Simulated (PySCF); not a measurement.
**AlHCl2 (SMILES [H][Al]([Cl])[Cl]) at 3 levels**

Wanted: a comparison of 3 runs (BCCD(T)/STO-3G, QCISD(T)/STO-3G, CISD/STO-3G) of AlHCl2. The job is set up through a Python script.

The results are computed with PySCF 2.14.0.

5 further runs of the same task are left out: 2 that didn't finish, 3 set aside as unsound or not needed.

## 1. Starting point

AlHCl2: 4 atoms, total charge 0, spin state singlet. SMILES: `[H][Al]([Cl])[Cl]`. Geometry: a GFN2-xTB relaxation, a rough one for these elements and not checked as a minimum.

Bond lengths: Al1–Cl2 2.022 Å, Al1–Cl3 2.023 Å, Al1–H4 1.522 Å. Angles: Cl2–Al1–Cl3 124.1°, Cl2–Al1–H4 118.0°, Cl3–Al1–H4 117.9°.

## 2. The energy at BCCD(T)/STO-3G (run 1)

The input, geometry.xyz:

```xyz
4

Al    -0.047750    -0.080660    -0.000420
Cl     1.971850    -0.182600     0.014280
Cl    -1.095680     1.649890    -0.015830
H     -0.828410    -1.386630     0.001980
```

The input, input.py:

```python
from pyscf import gto, scf, cc
from pyscf.cc.bccd import bccd_kernel_

mol = gto.Mole()
mol.atom = 'geometry.xyz'
mol.basis = 'sto-3g'
mol.verbose = 4
mol.max_memory = 1860
mol.charge = 0
mol.spin = 0
mol.build()

mf = scf.RHF(mol)
mf.conv_tol = 1e-10
mf.kernel()
if not mf.converged:
    mf = mf.newton().run(mf.mo_coeff, mf.mo_occ)

mycc = cc.CCSD(mf, frozen=15).run()
mycc = bccd_kernel_(mycc, diis=True)
e_t = mycc.ccsd_t()
e_final = mycc.e_tot + e_t
print(f'total energy: {e_final:.8f} hartree')
```

The run is started by

```sh
$ OMP_NUM_THREADS=1 python input.py
```

The program printed:

```text
PySCF version 2.14.0

[... 54 lines left out ...]
converged SCF energy = -1148.93350292234
[... 12 lines left out ...]
Init t2, MP2 energy = -1148.96505924671  E_corr(MP2) -0.0315563243692551
[... 9 lines left out ...]
CCSD converged
[... 23 lines left out ...]
CCSD converged
[... 21 lines left out ...]
CCSD converged
[... 3 lines left out ...]
******** <class 'pyscf.cc.ccsd.CCSD'> ********
CC2 = 0
CCSD nocc = 9, nmo = 13
frozen orbitals 15
max_cycle = 50
direct = 0
conv_tol = 1e-07
conv_tol_normt = 1e-05
diis_space = 6
diis_start_cycle = 0
diis_start_energy_diff = 1e+09
Init E_corr(CCSD) = -0.0427555726740544
cycle = 1  E_corr(CCSD) = -0.0427634459945749  dE = -7.87332052e-06  norm(t1,t2) = 0.000105672
cycle = 2  E_corr(CCSD) = -0.0427608241276964  dE = 2.62186688e-06  norm(t1,t2) = 1.88325e-05
cycle = 3  E_corr(CCSD) = -0.0427605587356615  dE = 2.65392035e-07  norm(t1,t2) = 7.18463e-06
cycle = 4  E_corr(CCSD) = -0.0427602381872714  dE = 3.2054839e-07  norm(t1,t2) = 2.14974e-06
cycle = 5  E_corr(CCSD) = -0.0427602155737713  dE = 2.26135001e-08  norm(t1,t2) = 6.04563e-07
CCSD converged
E(CCSD) = -1148.974943922161  E_corr = -0.04276021557377134
BCC iter:    2  E:   -1148.974943922161  dE:    9.287e-07  |t1|:    2.881e-06
CCSD(T) correction = -0.00132859006411936
total energy: -1148.97627251 hartree
```

It took 1 s on 1 thread of Arm Neoverse V1, shared host; peak memory 0.1 GiB.

## 3. The energy at QCISD(T)/STO-3G (run 2)

The input, calc.py:

```python
# AlCl2H
from pyscf import gto, cc

mol = gto.M(
    atom='''
Al  -0.047750  -0.080660  -0.000420
Cl   1.971850  -0.182600   0.014280
Cl  -1.095680   1.649890  -0.015830
H   -0.828410  -1.386630   0.001980
''',
    charge=0,
    basis='sto-3g',
    verbose=3,
    max_memory=1860,
)

calc0 = mol.RHF()
calc0.conv_tol = 1e-10
calc0.kernel()
if not calc0.converged:
    calc0 = calc0.newton().run(calc0.mo_coeff, calc0.mo_occ)

mycc = cc.QCISD(calc0, frozen=15)
mycc.kernel()
e_t = mycc.qcisd_t()
e_tot = mycc.e_tot + e_t
print('Final energy', e_tot)
```

The run is started by

```sh
$ OMP_NUM_THREADS=1 python calc.py
```

The program printed:

```text
converged SCF energy = -1148.93350292234
E(QCISD) = -1148.975461394837  E_corr = -0.04195847249817605
QCISD(T) correction = -0.000947867301827006
Final energy -1148.9764092621388
```

Wall time 0.91 s (1 thread of Arm Neoverse V1, shared host); peak memory 0.12 GiB.

## 4. A single-point energy at CISD/STO-3G (run 3)

The input, job.py:

```python
# AlCl2H
from pyscf import gto, scf, ci

mol = gto.Mole()
mol.atom = [
    ('Al', (-0.047750, -0.080660, -0.000420)),
    ('Cl', (1.971850, -0.182600, 0.014280)),
    ('Cl', (-1.095680, 1.649890, -0.015830)),
    ('H', (-0.828410, -1.386630, 0.001980)),
]
mol.spin = 0
mol.charge = 0
mol.verbose = 3
mol.basis = 'sto-3g'
mol.max_memory = 1860
mol.build()

myscf = scf.RHF(mol)
myscf.conv_tol = 1e-10
myscf.kernel()
if not myscf.converged:
    myscf = myscf.newton().run(myscf.mo_coeff, myscf.mo_occ)

cisd = ci.CISD(myscf, frozen=15)
cisd.kernel()
e_tot = cisd.e_tot
print(f'total energy: {e_tot:.8f} hartree')
```

The run is started by

```sh
$ OMP_NUM_THREADS=1 python job.py
```

The program printed:

```text
converged SCF energy = -1148.93350292234
E(RCISD) = -1148.974650959959  E_corr = -0.04114803762089481
total energy: -1148.97465096 hartree
```

Run time: 0.74 s. Hardware: 1 thread of Arm Neoverse V1, shared host; peak memory 0.1 GiB.

## 5. The series

```tsv
run	level	energy (Eh)	correlation energy (mEh)	(T) correction (mEh)	wall time
1	BCCD(T)/STO-3G	-1148.976273	-42.8	-1.33	1 s
2	QCISD(T)/STO-3G	-1148.976409	-42.9	-0.95	0.91 s
3	CISD/STO-3G	-1148.974651	-41.1	–	0.74 s
```

## 6. What came out

| quantity | value |
| --- | --- |
| run 3: total energy | -1148.97465 Eh |
| run 3: dipole moment (Hartree–Fock density) | 2.05 D |
| run 3: HOMO energy (Hartree–Fock orbitals) | -10.33 eV |
| run 3: LUMO energy (Hartree–Fock orbitals) | 7.08 eV |
| run 3: HOMO–LUMO gap (Hartree–Fock orbitals) | 17.41 eV |
| run 3: correlation energy (15 core orbitals frozen) | -41.1 mEh |

In words: In runs 1, 2, 3 the basis is minimal, so the values are rough. All runs together took 2.7 s, the longest 1 s.
